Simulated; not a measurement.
Ideal-gas functions of C$_{4}$HFS (`FC1=C=C=CS1`) at 500 K and 1 bar, from a frequency run at PBE0-D4/def2-TZVP.

Molar mass 100.12 g/mol, point group Cs (symmetry number 1), electronic degeneracy 1, moments of inertia 81.399, 148.557, 229.957 u Å². Harmonic wavenumbers (cm⁻¹, unscaled): 266, 366, 410, 449, 479, 581, 617, 731, 769, 1088, 1143, 1370, 1536, 1846, 3306.

Use S(trans) = R[1.5 ln M + 2.5 ln T − 1.1517]; rotational temperatures θ = 24.2544 K / I; S(rot) = R[ln(√π/σ · √(T³/θAθBθC)) + 1.5]; for each mode x = 1.438777 ν̃/T, S = R[x/(eˣ − 1) − ln(1 − e⁻ˣ)] and H = RT x/(eˣ − 1); 1 cm⁻¹ = 0.0119627 kJ/mol; R = 8.31446 J/(mol·K).

Question: By hand: the entropy, in J/(mol·K).

Answer: Translation 177.1. Rotation: θ = 0.298, 0.1633, 0.1055 K, giving 116.7. Vibration, mode by mode: 10.74, 8.26, 7.41, 6.74, 6.27, 4.95, 4.55, 3.51, 3.22, 1.56, 1.38, 0.81, 0.55, 0.26, 0.01, in all 60.2. Electronic 0.0. Sum 354.0 J/(mol·K).

Question: By hand: H − E and G − E in kJ/mol, counted from the electronic energy.

Answer: Zero-point energy ½ × 14957 × 0.0119627 = 89.5; thermal vibration 18.5; translation, rotation and pV give 4 RT = 16.6. H − E = 124.6 kJ/mol, and G − E = 124.6 − 500 × 354.0/1000 = -52.4 kJ/mol.

Vibration gives 17 % of the entropy.

Wall times of runs on this molecule (7 atoms): PBE0-D4/def2-TZVP relaxation, 48 s; PBE0-D4/def2-TZVP vibrational analysis, 2.8 min. They ran on 2 threads of Arm Neoverse V1. The hosts were shared, so the times are rough. The program was a development build.
